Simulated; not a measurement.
For cubic perovskite KNbO3 (cubic high-temperature phase), LDA (plane waves, PAW) gives:

| Quantity | Result |
|---|---|
| lattice constant a | 3.954 Å |
| bulk modulus B0 | 205 GPa |
| cohesive energy | 7.07 eV/atom |
| band gap at the measured cell | 1.46 eV |
| elastic constant C11 | 453 GPa |
| elastic constant C44 | 95.6 GPa |
| Voigt–Reuss–Hill shear modulus | 125 GPa |

Problem. What does r²SCAN (plane waves, PAW) give for the same quantities?

Solution. 
- lattice constant a: 3.996 Å (rises by 1.1 %)
- bulk modulus: 195 GPa (falls by 4.9 %)
- cohesive energy: 5.93 eV/atom (decreases by 1.14 eV/atom)
- band gap at the measured cell: 1.90 eV (grows by 0.44 eV)
- elastic constant C11: 424 GPa (decreases by 6.4 %)
- elastic constant C44: 101 GPa (rises by 5.6 %)
- Voigt–Reuss–Hill shear modulus: 125 GPa (is nearly the same)

Changes are worked out from the printed values.

Unless a cell is named, each level is at its own relaxed cell (LDA 12.36, r²SCAN 12.76 Å³/atom).

Spin–orbit coupling is included only where a level's name says +SOC; with heavier elements it mostly lowers gaps and can invert bands. Density-functional gaps are differences of (generalised) Kohn–Sham levels.

Caveats: the relaxation could not lower the start's symmetry, so the cell can be a saddle point above a distorted one (LDA, r²SCAN). The program's density-functional and Hartree–Fock values are scalar-relativistic unless marked +SOC, with PAW data made under PBE.
